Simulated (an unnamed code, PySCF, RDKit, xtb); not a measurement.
**CH3BF+: a search for the lowest isomer**

Task: start from the formula CH3BF+ (charge +1), draw up candidate structures, narrow them down in stages, and characterise the one that lies lowest at 298.15 K.

Plan: many cheap relaxations first (GFN2-xTB), then density-functional screening, relaxation at PBE0-D4/def2-TZVP, vibrations and a final energy. The numbers are computed, not measured.

8 further runs of the same task are left out: 8 set aside as unsound or not needed.

### Step 1. Possible bonding patterns

A program enumerates the bonding patterns with one Lewis structure each (two rings at most, one unusual centre or charged pair), with their diastereomers. O–O, O–halogen and N–halogen bonds and N–N–N chains are not drawn. That gives 4 candidates.

| label | SMILES | spin |
| --- | --- | --- |
| c693 | [CH2+]BF | singlet |
| c784 | [BH+]CF | singlet |
| c813 | B[CH+]F | singlet |
| c851 | C[B+]F | singlet |

Candidates are built by distance geometry, with a force field where one applies, in up to four conformers (letters a to d). 6 starts with atoms placed at random are added, to find patterns that the rules miss.

### Step 2. First filter: tight binding

All 10 starts are relaxed the same way. One of them, c784a (enumerated, embedded by distance geometry and UFF), in full:

File start.xyz:

```xyz
6
c784a
C     -2.452990    -0.986156     0.713156
B     -3.608631    -0.393392    -0.134276
F     -1.117598    -0.811384     0.384614
H     -3.802187     0.335630    -0.665107
H     -2.718924    -2.046056     0.633530
H     -2.615343    -0.670420     1.764731
```

On the command line:

```bash
$ xtb start.xyz --gfn 2 --opt --chrg 1
```

Log, cut to the lines that bear on the results:

```text
* xtb version 6.7.1
[...]
          :  # basis functions                  15          :
[...]
          :  # electrons                        16          :
[...]
          :  Hamiltonian                  GFN2-xTB          :
[...]
          :  net charge                          1          :
          :  unpaired electrons                  0          :
[...]
   *** convergence criteria satisfied after 16 iterations ***
[...]
   *** GEOMETRY OPTIMIZATION CONVERGED AFTER 20 ITERATIONS ***
[...]
   *** convergence criteria satisfied after 3 iterations ***
[...]
         ::                     SUMMARY                     ::
         :::::::::::::::::::::::::::::::::::::::::::::::::::::
         :: total energy              -9.050078117078 Eh    ::
         :: gradient norm              0.000219735902 Eh/a0 ::
         :: HOMO-LUMO gap              2.432245364331 eV    ::
         ::.................................................::
         :: SCC energy                -9.124711285323 Eh    ::
         :: -> isotropic ES            0.155392434808 Eh    ::
         :: -> anisotropic ES         -0.006400917005 Eh    ::
         :: -> anisotropic XC         -0.005656581985 Eh    ::
         :: -> dispersion             -0.001122358906 Eh    ::
         :: repulsion energy           0.074633168245 Eh    ::
         :: add. restraining           0.000000000000 Eh    ::
         :: total charge               1.000000000000 e     ::
         :::::::::::::::::::::::::::::::::::::::::::::::::::::
[...]
         8        2.0000           -0.7048925             -19.1811 (HOMO)
         9                         -0.6155091             -16.7489 (LUMO)
[...]
     #   Z          covCN         q      C6AA      α(0)
     1   6 C        3.523     0.041    21.147     6.773
     2   5 B        1.849     0.400    32.529    12.013
     3   9 F        0.784    -0.101    10.264     3.784
     4   1 H        0.943     0.145     1.426     1.867
     5   1 H        0.916     0.257     0.850     1.442
     6   1 H        0.916     0.257     0.850     1.442
[...]
     #   Z sym  total        # sym  WBO       # sym  WBO       # sym  WBO
 ---------------------------------------------------------------------------
     1   6 C    3.928 --     2 B    1.416     3 F    1.004     5 H    0.752
                             6 H    0.752
     2   5 B    2.868 --     1 C    1.416     4 H    0.971     6 H    0.167
                             5 H    0.167     3 F    0.147
     3   9 F    1.168 --     1 C    1.004     2 B    0.147
     4   1 H    0.979 --     2 B    0.971
     5   1 H    0.934 --     1 C    0.752     2 B    0.167
     6   1 H    0.934 --     1 C    0.752     2 B    0.167
 ---------------------------------------------------------------------------
[...]
molecular dipole:
                 x           y           z       tot (Debye)
 q only:       -6.273      -1.276       0.759
   full:       -6.409      -1.355       0.871      16.797
molecular quadrupole (traceless):
[...]
          | TOTAL ENERGY               -9.050078117078 Eh   |
          | GRADIENT NORM               0.000219735902 Eh/α |
          | HOMO-LUMO GAP               2.432245364331 eV   |
           -------------------------------------------------
[...]
```

### Step 3. What the search left

10 of the 10 relaxations converged; 5 ended on a minimum already found. 5 distinct structures remain:

| label | start | SMILES after | spin | energy (kcal/mol) | note |
| --- | --- | --- | --- | --- | --- |
| c693a | drawn and random | C[B+]F | singlet | 0.0 | bonds changed |
| c628 | random | [BH]1[CH2][F]1 ‡ | singlet | 53.3 |  |
| c813a | drawn and random | B[CH+]F | singlet | 65.1 |  |
| c728 | random | [CH2][B][FH] ‡ | singlet | 70.0 |  |
| c784a | drawn | [BH+]CF | singlet | 73.4 |  |

‡ marks the bonded skeleton alone, with all bonds drawn single: no Lewis structure was assigned that passes a check against the bond lengths.

### Step 4. Second filter: single points

A choice of the minima (the low ones first, few conformers of a pattern, up to a cap) and the lowest that fell apart get a single point at r2SCAN-D4/def2-SVP on the tight-binding geometry, and one at HF/STO-3G for comparison. The lowest singlets are also tried as triplets at the same geometry (label ending in t). The first, c693a:

File input.yaml:

```yaml
basis:
  gaussian: {orbitals: def2-SVP}
crystal:
  periodic: [false, false, false]
  atoms:
    - {symbol: C, position_ang: [-3.025110, -0.411164, 0.583104]}
    - {symbol: B, position_ang: [-2.052640, -1.413348, 0.129213]}
    - {symbol: F, position_ang: [-1.240919, -2.248475, -0.249212]}
    - {symbol: H, position_ang: [-3.745155, -0.130121, -0.199161]}
    - {symbol: H, position_ang: [-2.550241, 0.526348, 0.907175]}
    - {symbol: H, position_ang: [-3.626088, -0.756599, 1.436929]}
hamiltonian: {xc: r2scan, dispersion: d4}
scf: {lower_state_search: off}
total_charge: 1
output: {orbitals: {seedname: orbitals}}
```

On the command line:

```bash
$ dft run input.yaml --threads 2 --pin off --max-ram 4350MiB --events-out events.jsonl --progress --plain --runs-dir runs
```

Log, cut to the lines that bear on the results:

```text
Warning: RAYON_NUM_THREADS=2 ignored (pool sized by the plan → 2); use --threads N
Functional definition: r2SCAN
  name "r2SCAN"
[...]
634 factors; their error is unknown
[...]
mean field -4465.90136243 eV, -164.1188479726 hartree, gradient 1.1e-6 eV, S^2 0.000000; 0 other end points of the search recorded, 0 dependent functions left out
reference -4465.90136959 eV, -164.1188482359 hartree; 11, 11 occupied and 46, 46 virtual orbitals, 634 factors
Total energy: -4465.91227084 eV, -164.1192488493 hartree
Checks for a lower state left out: stability, starts, cluster_reference, orbital_swaps, neighbouring_geometries, increment
```

It took 0.5 s on 2 threads of Intel Xeon 6975P-C (Granite Rapids), shared host.

Relative energies in kcal/mol, each column from its lowest structure that stays in one piece:

| label | SMILES | spin | GFN2-xTB | HF/STO-3G | r2SCAN-D4/def2-SVP |
| --- | --- | --- | --- | --- | --- |
| c693a | C[B+]F | singlet | 0.0 | 0.0 | 0.0 |
| c628 | [BH]1[CH2][F]1 ‡ | singlet | 53.3 | 62.9 | 75.2 |
| c813a | B[CH+]F | singlet | 65.1 | 89.0 | 92.2 |
| c728 | [CH2][B][FH] ‡ | singlet | 70.0 | 117.7 | 113.8 |
| c813at | B[CH+]F | triplet | – | – | 185.0 |
| c693at | C[B+]F | triplet | – | – | 199.4 |
| c628t | [BH]1[CH2][F]1 ‡ | triplet | – | – | 218.7 |

‡ marks the bonded skeleton alone, with all bonds drawn single: no Lewis structure was assigned that passes a check against the bond lengths.

### Step 5. Third filter: density-functional geometries

3 candidates are relaxed at PBE0-D4/def2-TZVP (chosen among the lowest in one piece). The first, c693a:

Edit input.yaml of step 4 so:

```diff
@@ -1,3 +1,3 @@
 basis:
-  gaussian: {orbitals: def2-SVP}
+  gaussian: {orbitals: def2-TZVP}
 crystal:
@@ -11,5 +11,5 @@
     - {symbol: H, position_ang: [-3.626088, -0.756599, 1.436929]}
-hamiltonian: {xc: r2scan, dispersion: d4}
+total_charge: 1
+hamiltonian: {xc: pbe0, dispersion: d4}
 scf: {lower_state_search: off}
-total_charge: 1
-output: {orbitals: {seedname: orbitals}}
+relax: {f_tol: 0.003}
```

On the command line:

```bash
$ dft run input.yaml --threads 2 --pin off --max-ram 4350MiB --events-out events.jsonl --progress --plain --runs-dir runs
```

Log, cut to the lines that bear on the results:

```text
Warning: RAYON_NUM_THREADS=2 ignored (pool sized by the plan → 2); use --threads N
[...]
Functional definition: PBE0
  name "PBE0"
[...]
637 factors; their error is unknown
[...]
mean field -4468.57673255 eV, -164.2171660111 hartree, gradient 3.5e-6 eV, S^2 0.000000; 0 other end points of the search recorded, 0 dependent functions left out
[...]
reference -4468.57675267 eV, -164.2171667507 hartree; 11, 11 occupied and 100, 100 virtual orbitals, 637 factors
relax step   1: F+E_penalty+E_count = -4468.61501841 eV  Δ(F+E_penalty+E_count) = +0.000e0 eV  max|allowed force component| = 6.392e-1 eV/Å  Δτ_max = 0.0000 Å  (14 SCF iters, accepted)
[...]
relax step   5: F+E_penalty+E_count = -4468.64442349 eV  Δ(F+E_penalty+E_count) = +1.872e-6 eV  max|allowed force component| = 1.600e-2 eV/Å  Δτ_max = 0.0004 Å  (21 SCF iters, rejected (line search))
[...]
relax step   6: F+E_penalty+E_count = -4468.64442665 eV  Δ(F+E_penalty+E_count) = -1.286e-6 eV  max|allowed force component| = 5.581e-4 eV/Å  Δτ_max = 0.0002 Å  (21 SCF iters, accepted)
Total energy: -4468.64444691 eV, -164.2196544680 hartree
Atom 0 at    -3.046291    -0.389041     0.593183 Å, force     0.000075    -0.000149    -0.000058 eV/Å
Atom 1 at    -2.067730    -1.397434     0.136306 Å, force     0.000186     0.000448     0.000187 eV/Å
Atom 2 at    -1.255379    -2.234173    -0.242798 Å, force    -0.000558     0.000109     0.000060 eV/Å
Atom 3 at    -3.737139    -0.148184    -0.226368 Å, force     0.000123    -0.000173    -0.000163 eV/Å
Atom 4 at    -2.517861     0.522747     0.903617 Å, force     0.000051    -0.000017    -0.000013 eV/Å
Atom 5 at    -3.615753    -0.787274     1.444107 Å, force     0.000124    -0.000218    -0.000012 eV/Å
Dipole moment:    -0.287590     0.296201     0.134201 e Å
Checks for a lower state left out: stability, starts, cluster_reference, orbital_swaps, neighbouring_geometries, increment
```

Wall time 4.2 s (2 threads of Intel Xeon 6975P-C (Granite Rapids), shared host).

Energy change by step (eV): 0.0000, -0.0239, -0.0294, -0.0294, -0.0294, -0.0294.

After the run. Bond lengths: C1–B2 1.478 Å, B2–F3 1.226 Å, C1–H4 1.099 Å, C1–H5 1.099 Å, C1–H6 1.099 Å. Angles: C1–B2–F3 180.0°, B2–C1–H4 109.6°, B2–C1–H5 109.6°, B2–C1–H6 109.6°, H4–C1–H5 109.3°, H4–C1–H6 109.3°, H5–C1–H6 109.3°.

### Step 6. Ranking at PBE0-D4/def2-TZVP

| label | spin | r2SCAN-D4/def2-SVP (kcal/mol) | PBE0-D4/def2-TZVP, relaxed (kcal/mol) | time | note |
| --- | --- | --- | --- | --- | --- |
| c693a | singlet | 0.0 | 0.0 | 4.2 s |  |
| c628 | singlet | 75.2 | 0.0 | 17 s | same minimum as c693a |
| c813a | singlet | 92.2 | 89.6 | 9.9 s |  |

c693a: Bond lengths: C1–B2 1.478 Å, B2–F3 1.226 Å, C1–H4 1.099 Å, C1–H5 1.099 Å, C1–H6 1.099 Å. Angles: C1–B2–F3 180.0°, B2–C1–H4 109.6°, B2–C1–H5 109.6°, B2–C1–H6 109.6°, H4–C1–H5 109.3°, H4–C1–H6 109.3°, H5–C1–H6 109.3°.

c628: Bond lengths: C1–B2 1.478 Å, B2–F3 1.226 Å, C1–H4 1.099 Å, C1–H5 1.099 Å, C1–H6 1.099 Å. Angles: C1–B2–F3 180.0°, B2–C1–H4 109.6°, B2–C1–H5 109.6°, B2–C1–H6 109.6°, H4–C1–H5 109.3°, H4–C1–H6 109.3°, H5–C1–H6 109.3°.

c813a: Bond lengths: C1–B2 1.540 Å, C1–F3 1.251 Å, B2–H4 1.195 Å, B2–H5 1.195 Å, C1–H6 1.101 Å. Angles: B2–C1–F3 122.2°, C1–B2–H4 117.9°, C1–B2–H5 117.9°, B2–C1–H6 124.2°, F3–C1–H6 113.6°, H4–B2–H5 124.1°.

### Step 7. Harmonic analysis of the finalists

The lowest few in one piece go on as finalists. Harmonic vibrations at PBE0-D4/def2-TZVP test each finalist and give the zero-point energy and the thermal terms. The first, c693a:

File input.yaml:

```yaml
basis:
  gaussian: {orbitals: def2-TZVP}
crystal:
  periodic: [false, false, false]
  atoms:
    - {symbol: C, position_ang: [-3.046291, -0.389041, 0.593183]}
    - {symbol: B, position_ang: [-2.067730, -1.397434, 0.136306]}
    - {symbol: F, position_ang: [-1.255379, -2.234173, -0.242798]}
    - {symbol: H, position_ang: [-3.737139, -0.148184, -0.226368]}
    - {symbol: H, position_ang: [-2.517861, 0.522747, 0.903617]}
    - {symbol: H, position_ang: [-3.615753, -0.787274, 1.444107]}
total_charge: 1
hamiltonian: {xc: pbe0, dispersion: d4}
scf: {lower_state_search: "off"}
phonons: {}
```

On the command line:

```bash
$ dft run input.yaml --threads 2 --pin off --max-ram 4350MiB --events-out events.jsonl --progress --plain --runs-dir runs
```

Log, cut to the lines that bear on the results:

```text
Warning: RAYON_NUM_THREADS=2 ignored (pool sized by the plan → 2); use --threads N
[... 2 set-up lines as earlier in the session ...]
[...]
637 factors; their error is unknown
[...]
mean field -4468.60610787 eV, -164.2182455343 hartree, gradient 3.3e-6 eV, S^2 0.000000; 0 other end points of the search recorded, 0 dependent functions left out
[...]
reference -4468.60612813 eV, -164.2182462788 hartree; 11, 11 occupied and 100, 100 virtual orbitals, 637 factors
[...]
637 factors; their error is unknown
mean field -4468.60595744 eV, -164.2182400061 hartree, gradient 8.5e-7 eV, S^2 0.000000; 0 other end points of the search recorded, 0 dependent functions left out
[...]
reference -4468.60597770 eV, -164.2182407504 hartree; 11, 11 occupied and 100, 100 virtual orbitals, 637 factors
[...]
637 factors; their error is unknown
[...]
reference -4468.60606120 eV, -164.2182438192 hartree; 11, 11 occupied and 100, 100 virtual orbitals, 637 factors
Total energy: -4468.64444691 eV, -164.2196544680 hartree
Atom 0 at    -3.046291    -0.389041     0.593183 Å, force     0.000079    -0.000177    -0.000081 eV/Å
Atom 1 at    -2.067730    -1.397434     0.136306 Å, force     0.000157     0.000470     0.000203 eV/Å
Atom 2 at    -1.255379    -2.234173    -0.242798 Å, force    -0.000543     0.000096     0.000051 eV/Å
Atom 3 at    -3.737139    -0.148184    -0.226368 Å, force     0.000128    -0.000173    -0.000155 eV/Å
Atom 4 at    -2.517861     0.522747     0.903617 Å, force     0.000055     0.000000    -0.000006 eV/Å
Atom 5 at    -3.615753    -0.787274     1.444107 Å, force     0.000124    -0.000217    -0.000011 eV/Å
Dipole moment:    -0.287589     0.296200     0.134200 e Å
Vibrations: 333.06 333.10 831.93 853.70 853.74 1297.26 1367.30 1367.32 1825.17 3011.78 3097.05 3097.09 cm⁻¹, zero-point energy 1.132502 eV
Checks for a lower state left out: stability, starts, cluster_reference, orbital_swaps, neighbouring_geometries, increment
```

Run time: 21 s. Hardware: 2 threads of Intel Xeon 6975P-C (Granite Rapids), shared host.

### Step 8. Zero-point energy and free-energy terms

At 298.15 K and 1 atm, ideal gas, rigid rotor and harmonic oscillator:

| label | SMILES | spin | point group | lowest mode (cm⁻¹) | zero-point (kcal/mol) | G − E (kcal/mol) |
| --- | --- | --- | --- | --- | --- | --- |
| c693a | C[B+]F | singlet | C3v | 333 | 26.1 | 11.4 |
| c813a | B[CH+]F | singlet | Cs | 330 | 23.3 | 7.7 |

### Step 9. Energies at the top level

Single points at CCSD(T)/def2-TZVPP on the refined geometries decide the order.

c693a, CCSD(T)/def2-TZVPP:

Edit input.yaml of step 7 so:

```diff
@@ -1,3 +1 @@
-basis:
-  gaussian: {orbitals: def2-TZVP}
 crystal:
@@ -11,5 +9,8 @@
     - {symbol: H, position_ang: [-3.615753, -0.787274, 1.444107]}
+basis:
+  gaussian:
+    orbitals: def2-TZVPP
 total_charge: 1
-hamiltonian: {xc: pbe0, dispersion: d4}
-scf: {lower_state_search: "off"}
-phonons: {}
+correlation:
+  method: ccsd_t
+  frozen_orbitals: {H: 0, F: 1, C: 1, B: 1}
```

On the command line:

```bash
$ dft run input.yaml --threads 2 --pin off --max-ram 4350MiB --events-out events.jsonl --progress --plain --runs-dir runs
```

Log, cut to the lines that bear on the results:

```text
Warning: RAYON_NUM_THREADS=2 ignored (pool sized by the plan → 2); use --threads N
Functional definition: HF
  name "HF"
[...]
818 factors; integrals over basis functions are off by at most 8.7e-4 eV
[...]
mean field -4450.91447273 eV, -163.5680899347 hartree, gradient 1.3e-6 eV, S^2 0.000000; 0 other end points of the search recorded, 0 dependent functions left out
3 core orbitals not correlated: weight in the atoms' cores, before any rotation towards them, 1.000 or more for the frozen orbitals, at most 0.000 for the correlated occupied ones
reference -4450.91447273 eV, -163.5680899347 hartree; 8, 8 occupied and 124, 124 virtual orbitals, 818 factors
second order -13.34839313 eV of doubles, -0.00000000 eV of singles
cycle   1  -13.49912483 eV  change   -1.5e-1 eV  update   8.1e-2
[...]
cycle   8  -13.85717193 eV  change    1.4e-5 eV  update   1.6e-5
perturbative correction -0.46688108 eV, -0.0171575632 hartree
Total energy: -4465.23852574 eV, -164.0944891737 hartree
```

Run time: 3.6 s. Hardware: 2 threads of Intel Xeon 6975P-C (Granite Rapids), shared host; peak memory 0.84 GiB.

### Step 10. c813a at CCSD(T)/def2-TZVPP

File input.yaml:

```yaml
basis:
  gaussian: {orbitals: def2-TZVPP}
crystal:
  periodic: [false, false, false]
  atoms:
    - symbol: C
      position_ang: [-2.455228, -1.414910, 0.175681]
    - symbol: B
      position_ang: [-3.010260, -0.072468, 0.688034]
    - symbol: F
      position_ang: [-1.354986, -1.871517, 0.558166]
    - symbol: H
      position_ang: [-2.753727, 0.913794, 0.064012]
    - symbol: H
      position_ang: [-3.721396, -0.091106, 1.648182]
    - symbol: H
      position_ang: [-2.972654, -2.061157, -0.550223]
total_charge: 1
correlation: {method: ccsd_t, frozen_orbitals: {H: 0, F: 1, C: 1, B: 1}}
```

On the command line:

```bash
$ dft run input.yaml --threads 2 --pin off --max-ram 4350MiB --events-out events.jsonl --progress --plain --runs-dir runs
```

Log, cut to the lines that bear on the results:

```text
Warning: RAYON_NUM_THREADS=2 ignored (pool sized by the plan → 2); use --threads N
[... 2 set-up lines as earlier in the session ...]
[...]
824 factors; integrals over basis functions are off by at most 6.4e-4 eV
[...]
mean field -4447.29144284 eV, -163.4349460420 hartree, gradient 2.3e-6 eV, S^2 0.000000; 0 other end points of the search recorded, 0 dependent functions left out
3 core orbitals not correlated: weight in the atoms' cores, before any rotation towards them, 1.000 or more for the frozen orbitals, at most 0.000 for the correlated occupied ones
reference -4447.29144284 eV, -163.4349460420 hartree; 8, 8 occupied and 124, 124 virtual orbitals, 824 factors
second order -12.81614421 eV of doubles, -0.00000000 eV of singles
cycle   1  -13.11444204 eV  change   -3.0e-1 eV  update   9.4e-2
[...]
cycle  11  -13.57473441 eV  change   -4.5e-6 eV  update   6.7e-6
perturbative correction -0.44861778 eV, -0.0164863993 hartree
Total energy: -4461.31479503 eV, -163.9502947296 hartree
```

Run time: 4.8 s. Hardware: 2 threads of Intel Xeon 6975P-C (Granite Rapids), shared host; peak memory 0.84 GiB.

### Step 11. The ranking

Energies in kcal/mol from c693a; G adds the thermal terms to the CCSD(T)/def2-TZVPP energy. The columns left of the relaxed level are at the tight-binding geometries.

| label | SMILES | spin | GFN2-xTB | HF/STO-3G | r2SCAN-D4/def2-SVP | PBE0-D4/def2-TZVP | HF/def2-TZVPP | MP2/def2-TZVPP | CCSD(T)/def2-TZVPP | G | share at equilibrium | T1 |
| --- | --- | --- | --- | --- | --- | --- | --- | --- | --- | --- | --- | --- |
| c693a | C[B+]F | singlet | 0.0 | 0.0 | 0.0 | 0.0 | 0.0 | 0.0 | 0.0 | 0.0 | 100.0 % | 0.014 |
| c813a | B[CH+]F | singlet | 65.1 | 89.0 | 92.2 | 89.6 | 83.5 | 95.8 | 90.5 | 86.8 | < 0.1 % | 0.019 |

Lowest found: c693a, `C[B+]F`, a singlet of point group C3v. Bond lengths: C1–B2 1.478 Å, B2–F3 1.226 Å, C1–H4 1.099 Å, C1–H5 1.099 Å, C1–H6 1.099 Å. Angles: C1–B2–F3 180.0°, B2–C1–H4 109.6°, B2–C1–H5 109.6°, B2–C1–H6 109.6°, H4–C1–H5 109.3°, H4–C1–H6 109.3°, H5–C1–H6 109.3°.

```xyz
6

C    -3.0463   -0.3890    0.5932
B    -2.0677   -1.3974    0.1363
F    -1.2554   -2.2342   -0.2428
H    -3.7371   -0.1482   -0.2264
H    -2.5179    0.5227    0.9036
H    -3.6158   -0.7873    1.4441
```

### Step 12. Density, orbitals and dipole (PBE0/def2-TZVPD)

File input.yaml:

```yaml
crystal:
  periodic: [false, false, false]
  atoms:
    - {symbol: C, position_ang: [-3.046291, -0.389041, 0.593183]}
    - {symbol: B, position_ang: [-2.067730, -1.397434, 0.136306]}
    - {symbol: F, position_ang: [-1.255379, -2.234173, -0.242798]}
    - {symbol: H, position_ang: [-3.737139, -0.148184, -0.226368]}
    - {symbol: H, position_ang: [-2.517861, 0.522747, 0.903617]}
    - {symbol: H, position_ang: [-3.615753, -0.787274, 1.444107]}
basis:
  gaussian:
    orbitals: def2-TZVPD
total_charge: 1
magnetization:
  spin_polarized: false
hamiltonian:
  xc: pbe0
output:
  forces: true
  orbitals: {seedname: orbitals}
```

On the command line:

```bash
$ dft run input.yaml --threads 2 --pin off --max-ram 4350MiB --events-out events.jsonl --progress --plain --runs-dir runs
```

Log, cut to the lines that bear on the results:

```text
Warning: RAYON_NUM_THREADS=2 ignored (pool sized by the plan → 2); use --threads N
[... 2 set-up lines as earlier in the session ...]
[...]
689 factors; their error is unknown
[...]
mean field -4468.61651798 eV, -164.2186280986 hartree, gradient 5.0e-5 eV, S^2 0.000000; 0 other end points of the search recorded, 0 dependent functions left out
[...]
reference -4468.61654467 eV, -164.2186290794 hartree; 11, 11 occupied and 130, 130 virtual orbitals, 689 factors
Total energy: -4468.61654467 eV, -164.2186290794 hartree
Atom 0 at    -3.046291    -0.389041     0.593183 Å, force    -0.000331     0.000246     0.000115 eV/Å
Atom 1 at    -2.067730    -1.397434     0.136306 Å, force    -0.003428     0.004164     0.001875 eV/Å
Atom 2 at    -1.255379    -2.234173    -0.242798 Å, force     0.006979    -0.007654    -0.003461 eV/Å
Atom 3 at    -3.737139    -0.148184    -0.226368 Å, force    -0.002115     0.001014    -0.001833 eV/Å
Atom 4 at    -2.517861     0.522747     0.903617 Å, force     0.000720     0.002784     0.001010 eV/Å
Atom 5 at    -3.615753    -0.787274     1.444107 Å, force    -0.001825    -0.000553     0.002293 eV/Å
Dipole moment:    -0.288079     0.296705     0.134429 e Å
```

Wall time 0.96 s (2 threads of Intel Xeon 6975P-C (Granite Rapids), shared host).

[end of part 1 of 2]
